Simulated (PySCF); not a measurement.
# C4H8FN: a tour of settings

Which settings matter for C4H8FN (`NC[C@@H]1C[C@@H]1F`), and how do bad ones show?

The runs use PySCF 2.14.0, with density-fitted response routines of our own; the level of theory stands in each step. All values are computed, except where a source is named. Atoms are numbered from 0 throughout.

## Step 1: The starting structure

14 atoms, charge 0, multiplicity 1; geometry from: GFN2-xTB.

Bonds of the start (Å): N0–C1 1.45, C1–C2 1.52, C2–C3 1.51, C3–C4 1.49, C4–F5 1.36, C4–C2 1.50, N0–H6 1.01, N0–H7 1.01, C1–H8 1.09, C1–H9 1.09, C2–H10 1.08, C3–H11 1.08, C3–H12 1.08, C4–H13 1.08.

## Step 2: NMR shieldings: HF/def2-SVP

Job settings and geometry (Å):

```
{"job": {"kind": "nmr", "xc": "HF", "basis": "def2-SVP", "pop": true, "scf": {"level_shift": 0.3}}, "charge": 0, "multiplicity": 1}
N      1.351072    -0.917750     1.427253
C      0.423734    -1.073297     0.321721
C      0.227868     0.185031    -0.509200
C     -0.718201     1.249179    -0.014638
C     -1.067640     0.433411    -1.215785
F     -2.064118    -0.490316    -1.092752
H      1.030337    -0.186364     2.053395
H      2.267572    -0.647235     1.085790
H      0.799685    -1.877175    -0.318093
H     -0.537672    -1.390871     0.732903
H      1.123096     0.519434    -1.022818
H     -1.266605     1.036032     0.890849
H     -0.475992     2.291340    -0.153198
H     -1.093813     0.868109    -2.207593
```

Method: GIAO HF/def2-SVP NMR shielding, non-relativistic, gas phase.

Started as:

```console
OMP_NUM_THREADS=1 python probes_run.py task.json out
```

The driver reads the jobs from task.json and runs them one after another.

The log of the run:

```text
final grid: 110408 points
cycle   1  E = -309.5866860049  dE =  1.360e+00  |g| = 7.380e-01  |ddm| = 3.607e+00
cycle   2  E = -309.7163758530  dE = -1.297e-01  |g| = 2.586e-01  |ddm| = 7.649e-01
cycle   3  E = -309.7314284190  dE = -1.505e-02  |g| = 7.132e-02  |ddm| = 2.685e-01
cycle   4  E = -309.7334777363  dE = -2.049e-03  |g| = 2.335e-02  |ddm| = 1.234e-01
cycle   5  E = -309.7337510142  dE = -2.733e-04  |g| = 7.858e-03  |ddm| = 4.857e-02
cycle   6  E = -309.7337948785  dE = -4.386e-05  |g| = 3.010e-03  |ddm| = 2.484e-02
cycle   7  E = -309.7338023754  dE = -7.497e-06  |g| = 1.198e-03  |ddm| = 1.170e-02
cycle   8  E = -309.7338037837  dE = -1.408e-06  |g| = 5.110e-04  |ddm| = 5.304e-03
cycle   9  E = -309.7338040628  dE = -2.791e-07  |g| = 2.270e-04  |ddm| = 2.345e-03
cycle  10  E = -309.7338041223  dE = -5.954e-08  |g| = 1.001e-04  |ddm| = 1.069e-03
cycle  11  E = -309.7338041344  dE = -1.207e-08  |g| = 3.923e-05  |ddm| = 4.895e-04
cycle  12  E = -309.7338041362  dE = -1.804e-09  |g| = 1.587e-05  |ddm| = 1.959e-04
cycle  13  E = -309.7338041365  dE = -2.847e-10  |g| = 6.447e-06  |ddm| = 8.301e-05
level shift removed, Fock matrix diagonalised once more
converged SCF energy = -309.7338041365

GIAO shielding tensors (ppm)
atom      isotropic    diamagn.    paramagn.     s11        s22        s33       span
  0 N      249.392     312.465     -63.073    225.042    258.697    264.438     39.396
  1 C      163.004     236.672     -73.668    146.119    166.346    176.548     30.429
  2 C      182.147     248.559     -66.413    146.296    178.117    222.027     75.730
  3 C      194.297     249.708     -55.411    166.216    186.221    230.453     64.237
  4 C      139.029     244.448    -105.419     87.317    115.428    214.340    127.023
  5 F      468.356     471.557      -3.201    435.674    451.353    518.041     82.367
  6 H       31.790      32.422      -0.632     24.215     30.254     40.902     16.687
  7 H       31.957      31.596       0.362     25.048     29.034     41.790     16.741
  8 H       29.387      29.445      -0.059     23.186     29.320     35.654     12.468
  9 H       30.135      30.252      -0.116     23.598     31.686     35.123     11.525
 10 H       31.888      33.077      -1.189     25.980     28.988     40.697     14.717
 11 H       31.821      32.115      -0.293     26.850     29.173     39.442     12.592
 12 H       31.931      31.620       0.311     26.371     27.078     42.344     15.974
 13 H       28.207      31.037      -2.830     22.819     27.295     34.507     11.689
```

Run time: 4.2 s. Hardware: 1 thread of Arm Neoverse V2, shared host.

Shifts follow as δ = σ(reference) − σ, with reference shieldings (ppm) from runs at the same level and on the same kind of geometry: 1H TMS 32.33, 13C TMS 201.9, 19F CFCl3 275.8, 15N NH3 273.5. The references are single molecules in the gas phase, so shifts against H2O, NH3, PH3, H3PO4 or CFCl3 are not on the usual liquid scales and can be off by tens of ppm. Atoms listed in one row are averaged.

| atoms | environment | σ (ppm) | δ (ppm) |
| --- | --- | --- | --- |
| C4 | three-membered-ring carbon bearing a halogen | 139.0 | 62.9 |
| C1 | sp3 CH2 bonded to N | 163.0 | 38.9 |
| C2 | three-membered-ring carbon | 182.1 | 19.8 |
| C3 | three-membered-ring carbon | 194.3 | 7.6 |
| H13 | hydrogen on a three-membered-ring carbon bearing a halogen | 28.21 | 4.13 |
| H8 | hydrogen on an sp3 CH2 bonded to N | 29.39 | 2.95 |
| H9 | hydrogen on an sp3 CH2 bonded to N | 30.14 | 2.20 |
| H11 | hydrogen on a three-membered-ring carbon | 31.82 | 0.51 |
| H6, H7 | hydrogen on an amine nitrogen | 31.87 | 0.46 |
| H10 | hydrogen on a three-membered-ring carbon | 31.89 | 0.45 |
| H12 | hydrogen on a three-membered-ring carbon | 31.93 | 0.40 |
| N0 | amine nitrogen | 249.4 | 24.2 |
| F5 | fluorine on an sp3 carbon | 468.4 | -192.6 |

Charges from the same density, by scheme (e):

| atoms | Mulliken | IAO | Hirshfeld | ESP fit |
| --- | --- | --- | --- | --- |
| N0 | -0.37 | -0.56 | -0.27 | -0.99 |
| C1 | 0.24 | -0.07 | -0.01 | 0.28 |
| C2 | -0.30 | -0.15 | -0.06 | -0.30 |
| C3 | -0.08 | -0.28 | -0.10 | -0.34 |
| C4 | 0.34 | 0.21 | 0.06 | 0.13 |
| F5 | -0.37 | -0.35 | -0.15 | -0.26 |

Mayer bond orders: N0–C1 1.00, C1–C2 0.97, C2–C3 0.92, C3–C4 0.97, C4–F5 0.86, C4–C2 0.92.

Ring of atoms C2, C3, C4: NICS(0) -37.9, NICS(1) -8.6, NICS(1)zz -19.9 ppm (means of both faces; NICS(1) differs between them: -10.5 and -6.7). The ring holds saturated atoms, so no π current runs round it: these values come from its σ bonds, any local π bonds and neighbouring rings, and say nothing of aromaticity.

The two faces differ (NICS(1)zz -25.1 and -14.7 ppm, in the same order).

In rings of three or four atoms NICS is ruled by the nearby σ bonds, so it says little on aromaticity.

## Step 3: Spin-spin couplings: B3LYP/6-31++G**

The job, as its differences from that of step 2:

```diff
@@ -1,4 +1,4 @@
-{"job": {"kind": "nmr", "xc": "HF", "basis": "def2-SVP", "pop": true, "scf": {"level_shift": 0.3}}, "charge": 0, "multiplicity": 1}
+{"job": {"kind": "j", "xc": "B3LYP", "basis": "6-31++G**", "scf": {"conv": 1e-15, "max_cycle": 76}}, "charge": 0, "multiplicity": 1}
 N      1.351072    -0.917750     1.427253
-C      0.423734    -1.073297     0.321721
+C      0.609202    -1.042188     0.542827
 C      0.227868     0.185031    -0.509200
```

With the program's defaults for keys left out, this is: B3LYP/6-31++G** indirect spin-spin coupling, non-relativistic, gas phase.

The log of the run:

```text
final grid: 110408 points
cycle   1  E = -311.6177254400  dE =  1.110e+00  |g| = 5.958e-01  |ddm| = 4.499e+00
cycle   2  E = -311.5589587182  dE =  5.877e-02  |g| = 8.254e-01  |ddm| = 4.293e+00
cycle   3  E = -311.6941484197  dE = -1.352e-01  |g| = 7.811e-02  |ddm| = 2.476e+00
cycle   4  E = -311.6952526156  dE = -1.104e-03  |g| = 3.472e-02  |ddm| = 4.210e-01
cycle   5  E = -311.6955246891  dE = -2.721e-04  |g| = 6.592e-03  |ddm| = 1.376e-01
cycle   6  E = -311.6955339917  dE = -9.303e-06  |g| = 2.384e-03  |ddm| = 4.352e-02
cycle   7  E = -311.6955352395  dE = -1.248e-06  |g| = 5.403e-04  |ddm| = 9.819e-03
cycle   8  E = -311.6955353097  dE = -7.026e-08  |g| = 9.016e-05  |ddm| = 2.128e-03
cycle   9  E = -311.6955353111  dE = -1.333e-09  |g| = 4.899e-05  |ddm| = 3.177e-04
cycle  10  E = -311.6955353116  dE = -4.811e-10  |g| = 8.307e-06  |ddm| = 9.618e-05
cycle  11  E = -311.6955353116  dE = -1.523e-11  |g| = 2.906e-06  |ddm| = 2.729e-05
cycle  12  E = -311.6955353116  dE = -1.819e-12  |g| = 1.267e-06  |ddm| = 7.346e-06
cycle  13  E = -311.6955353116  dE = -1.705e-12  |g| = 3.313e-07  |ddm| = 3.457e-06
cycle  14  E = -311.6955353116  dE =  4.547e-13  |g| = 1.132e-07  |ddm| = 8.588e-07
cycle  15  E = -311.6955353116  dE =  9.095e-13  |g| = 3.644e-08  |ddm| = 4.593e-07
cycle  16  E = -311.6955353116  dE =  1.705e-12  |g| = 2.555e-08  |ddm| = 1.888e-07
cycle  17  E = -311.6955353116  dE = -1.592e-12  |g| = 1.087e-08  |ddm| = 5.370e-08
cycle  18  E = -311.6955353116  dE = -1.137e-12  |g| = 4.305e-09  |ddm| = 5.062e-08
cycle  19  E = -311.6955353116  dE =  1.023e-12  |g| = 2.126e-09  |ddm| = 8.202e-09
cycle  20  E = -311.6955353116  dE =  7.958e-13  |g| = 2.288e-09  |ddm| = 5.163e-09
cycle  21  E = -311.6955353116  dE = -1.137e-12  |g| = 2.316e-09  |ddm| = 3.409e-09
cycle  22  E = -311.6955353116  dE =  2.615e-12  |g| = 5.908e-09  |ddm| = 1.095e-08
cycle  23  E = -311.6955353116  dE = -3.524e-12  |g| = 8.634e-09  |ddm| = 2.388e-08
cycle  24  E = -311.6955353116  dE =  1.819e-12  |g| = 4.515e-09  |ddm| = 3.047e-08
cycle  25  E = -311.6955353116  dE = -2.046e-12  |g| = 1.800e-09  |ddm| = 1.779e-08
cycle  26  E = -311.6955353116  dE =  9.095e-13  |g| = 2.784e-09  |ddm| = 5.432e-09
cycle  27  E = -311.6955353116  dE =  9.095e-13  |g| = 2.057e-09  |ddm| = 3.968e-09
cycle  28  E = -311.6955353116  dE = -1.364e-12  |g| = 1.624e-09  |ddm| = 2.356e-09
cycle  29  E = -311.6955353116  dE =  1.023e-12  |g| = 1.190e-09  |ddm| = 2.244e-09
cycle  30  E = -311.6955353116  dE = -1.137e-13  |g| = 7.862e-10  |ddm| = 2.471e-09
cycle  31  E = -311.6955353116  dE = -2.046e-12  |g| = 1.027e-09  |ddm| = 2.346e-09
cycle  32  E = -311.6955353116  dE =  2.274e-12  |g| = 1.287e-09  |ddm| = 5.882e-09
cycle  33  E = -311.6955353116  dE = -2.046e-12  |g| = 1.446e-09  |ddm| = 2.850e-09
cycle  34  E = -311.6955353116  dE =  2.274e-12  |g| = 1.033e-09  |ddm| = 2.147e-09
cycle  35  E = -311.6955353116  dE = -1.251e-12  |g| = 4.810e-10  |ddm| = 2.649e-09
cycle  36  E = -311.6955353116  dE =  0.000e+00  |g| = 2.111e-10  |ddm| = 1.564e-09
converged SCF energy = -311.6955353116

Indirect spin-spin couplings (Hz)
  i      j    bonds     total        FC       PSO       DSO        SD
  0 N    1 C    1    -27.115   -29.099     2.169    -0.074    -0.110
  0 N    2 C    2     -0.598    -0.969     0.394     0.012    -0.035
  0 N    3 C    3     -0.226    -0.227    -0.011     0.012     0.001
  0 N    4 C    3     -0.158    -0.239     0.028     0.032     0.022
  0 N    5 F    4      0.535     0.070     0.368     0.097     0.001
  0 N    6 H    1    -70.863   -67.789    -2.667    -0.421     0.014
  0 N    7 H    1    -70.902   -67.770    -2.729    -0.415     0.012
  0 N    8 H    2     -7.265    -7.290    -0.151     0.214    -0.038
  0 N    9 H    2     -6.953    -6.962    -0.150     0.199    -0.040
  0 N   10 H    3     -0.200    -0.186    -0.068     0.068    -0.013
  0 N   11 H    4     -0.262    -0.248    -0.037     0.010     0.012
  0 N   12 H    4     -0.220    -0.261    -0.062     0.094     0.008
  1 C    2 C    1     39.115    38.953    -0.117     0.280         -
  1 C    3 C    2     -0.872    -0.795    -0.107     0.030         -
  1 C    4 C    2     -0.426    -0.408    -0.038     0.021         -
  1 C    5 F    3      5.138     6.110    -1.213     0.110     0.131
  1 C    6 H    2     -9.414    -8.738     0.030    -0.706         -
  1 C    7 H    2     -9.545    -8.846     0.033    -0.732         -
  1 C    8 H    1    141.344   139.511     0.743     1.090         -
  1 C    9 H    1    143.219   141.434     0.635     1.150         -
  1 C   10 H    2     -0.256    -0.385     0.069     0.060         -
  1 C   11 H    3      6.216     6.122    -0.107     0.201         -
  1 C   12 H    3      2.468     2.558     0.195    -0.285         -
  1 C   13 H    3      0.280     0.401     0.187    -0.308         -
  2 C    3 C    1     19.154    19.451    -0.518     0.221         -
  2 C    4 C    1     36.803    37.912    -1.381     0.272         -
  2 C    5 F    2     14.855    14.288     0.986    -0.082    -0.337
  2 C    6 H    3      4.578     4.630    -0.103     0.051         -
  2 C    7 H    3      3.844     3.866    -0.073     0.051         -
  2 C    8 H    2      2.189     2.173    -0.272     0.287         -
  2 C    9 H    2     -0.783    -0.926    -0.158     0.301         -
  2 C   10 H    1    165.428   163.716     0.649     1.062         -
  2 C   11 H    2     -2.329    -2.470     0.340    -0.199         -
  2 C   12 H    2     -2.656    -2.746     0.374    -0.284         -
  2 C   13 H    2     -0.297    -0.147     0.118    -0.268         -
  3 C    4 C    1     28.484    29.342    -1.110     0.252         -
  3 C    5 F    2     10.502    10.714     0.640    -0.133    -0.719
  3 C    6 H    4      0.151     0.088    -0.175     0.238         -
  3 C    8 H    3      4.199     4.370     0.166    -0.337         -
  3 C    9 H    3      1.921     1.790    -0.002     0.133         -
  3 C   10 H    2     -2.419    -2.502     0.333    -0.250         -
  3 C   11 H    1    175.982   174.388     0.640     0.954         -
  3 C   12 H    1    167.512   165.884     0.754     0.874         -
  3 C   13 H    2      0.282     0.423     0.185    -0.326         -
  4 C    5 F    1   -196.721  -230.598    19.616     0.954    13.307
  4 C    6 H    4     -0.224    -0.129     0.099    -0.194         -
  4 C    7 H    4     -0.279    -0.150     0.144    -0.273         -
  4 C    8 H    3     -0.147    -0.177     0.018     0.012         -
  4 C    9 H    3      0.159     0.079    -0.100     0.180         -
  4 C   10 H    2      0.534     0.509     0.129    -0.105         -
  4 C   11 H    2     -3.604    -3.562     0.122    -0.165         -
  4 C   12 H    2     -1.239    -1.271     0.224    -0.192         -
  4 C   13 H    1    202.914   202.200    -0.491     1.204         -
  5 F    6 H    5      1.368     1.602     0.468    -0.627    -0.076
  5 F    7 H    5      0.776     1.347     0.617    -1.123    -0.065
  5 F    8 H    4      1.546     1.966    -0.509     0.199    -0.111
  5 F    9 H    4     -0.618    -1.391    -0.385     1.424    -0.266
  5 F   10 H    3      5.664     6.735     0.865    -1.842    -0.093
  5 F   11 H    3     17.567    16.756     1.527     0.081    -0.797
  5 F   12 H    3      4.030     4.811     1.217    -1.895    -0.102
  5 F   13 H    2     58.633    53.713     8.402    -1.185    -2.297
  6 H    7 H    2    -11.446   -11.324     4.080    -4.203         -
  6 H    8 H    3     51.817    53.147     2.719    -4.048         -
  6 H    9 H    3     11.492    11.787     0.624    -0.920         -
  6 H   10 H    4     -0.526    -0.247     0.573    -0.852         -
  6 H   11 H    5      0.864     0.397    -1.202     1.669         -
  6 H   12 H    5      0.484     0.527    -0.053     0.010         -
  6 H   13 H    5     -0.324     0.074     0.892    -1.289         -
  7 H    8 H    3     12.013    12.345     0.743    -1.075         -
  7 H    9 H    3     52.294    53.603     2.669    -3.979         -
  7 H   10 H    4      0.196    -0.096    -0.857     1.149         -
  7 H   12 H    5     -0.226    -0.002     0.408    -0.632         -
  7 H   13 H    5     -0.249     0.075     0.730    -1.054         -
  8 H    9 H    2    -26.684   -26.945     0.158     0.102         -
  8 H   10 H    3      2.698     2.653     0.020     0.025         -
  8 H   11 H    4     -0.429    -0.074     0.857    -1.213         -
  8 H   12 H    4      0.726     1.197     1.165    -1.636         -
  8 H   13 H    4     -0.414    -0.164     0.574    -0.824         -
  9 H   10 H    3      4.202     4.905     1.466    -2.169         -
  9 H   12 H    4     -0.779    -0.326     1.069    -1.523         -
  9 H   13 H    4     -0.512     0.008     1.067    -1.588         -
 10 H   11 H    3      6.642     7.454     1.849    -2.660         -
 10 H   12 H    3     10.096    10.083     0.261    -0.247         -
 10 H   13 H    3      6.173     6.144     0.155    -0.126         -
 11 H   12 H    2     -8.662    -8.029     2.183    -2.816         -
 11 H   13 H    3      1.283     2.192     1.814    -2.723         -
 12 H   13 H    3      5.636     5.688     0.333    -0.385         -
```

Wall time 35 s (1 thread of Arm Neoverse V2, shared host); peak memory 0.83 GiB.

A normal end doesn't make this result sound: one atom of the first bond was moved so that the bond is 0.8 times as long. Its HOMO lies at -6.36 eV, against -10.44 eV in step 2 (HF/def2-SVP), a different level, so the two don't compare directly.

[end of part 1 of 2]
